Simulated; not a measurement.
Compare A (`C1CSCO1`) with its isomer B (`COCC=S`).

Gas-phase electronic energies from the program, PBE0-D4/def2-TZVP geometries. CCSD(T)/CBS adds triple-zeta CCSD(T) − MP2 to the extrapolated MP2 energy (def2 sets, frozen cores). Functionals use def2-TZVPP. B3LYP here is the variant with VWN-RPA as its local correlation; programs differ in this. Each species was taken in one conformer, which may not be the lowest.

A:

```xyz
11

C     0.381   -0.158    0.910
C     1.149   -0.291   -0.395
S    -0.127   -0.162   -1.675
C    -1.340    0.460   -0.436
O    -0.625    0.806    0.707
H     1.008    0.195    1.730
H    -0.064   -1.125    1.187
H     1.657   -1.253   -0.470
H     1.876    0.514   -0.512
H    -1.847    1.347   -0.815
H    -2.068   -0.333   -0.231
```

B:

Z-matrix (Å, degrees):
```
C
O 1 1.407
H 1 1.098 2 112.0
H 1 1.098 2 111.2 3 121.4
H 1 1.089 2 107.2 3 -119.4
C 2 1.399 1 112.6 3 -61.8
C 6 1.498 2 113.2 1 73.1
H 6 1.097 2 106.5 1 -169.4
H 6 1.098 2 112.3 1 -52.0
S 7 1.606 6 125.5 2 -151.9
H 7 1.094 6 113.6 2 30.2
```

(1) Which isomer does CCSD(T)/CBS put lower? Give the gap. (Best estimate.)

(2) Give E(B) − E(A) in kcal/mol with CCSD(T)/def2-SVP, CCSD(T)/def2-TZVPP, r2SCAN-D4, PBE0-D4, LDA (SPW92), B3LYP-D4, ωB97M-V. (An estimate is asked.)

(3) Does the order hold for the free energy at 298.15 K (harmonic terms from PBE0-D4)? (Best estimate.)

Largest T1 diagnostic: 0.014.

## Answers

(1) The program gave: A, by 20.0 kcal/mol.

(2) The calculation gave: CCSD(T)/def2-SVP 14.9, CCSD(T)/def2-TZVPP 19.0, r2SCAN-D4 21.1, PBE0-D4 23.5, LDA (SPW92) 26.0, B3LYP-D4 17.6, ωB97M-V 21.0. None reverses the order clearly.

(3) The program gave: Yes: G(B) − G(A) = +16.8 kcal/mol, for one conformer each.

From r2SCAN to r2SCAN0 (25 % exact exchange), in def2-TZVPP and without D4, E(B) − E(A) moves by +2.0 kcal/mol. Leaving LDA and LC-ωPBE aside and taking each functional with its dispersion term where it has one, the values, not all of them listed here, spread over 8.9 kcal/mol, from BLYP-D4 to PBE-QIDH. LDA lies +5.7 kcal/mol from PBE without D4.

Wall-clock times of runs on species here (11 atoms): BLYP-D4/def2-TZVPP single point (2 runs), 2.4 to 2.8 s each; PBE0-D4/def2-TZVPP single point (2 runs), 3.6 to 5.5 s each; r2SCAN-D4/def2-TZVPP single point (2 runs), 6 to 8.5 s each; B97M-V/def2-TZVPP single point (2 runs), 11 to 12 s each; PBE0-D4/def2-TZVP relaxation (2 runs), 26 to 33 s each; CCSD(T)/def2-TZVPP single point (2 runs), 3.2 to 3.3 min each. They ran on 4 threads of Arm Neoverse V1 (where recorded). Some hosts were shared, and the program was a development build.
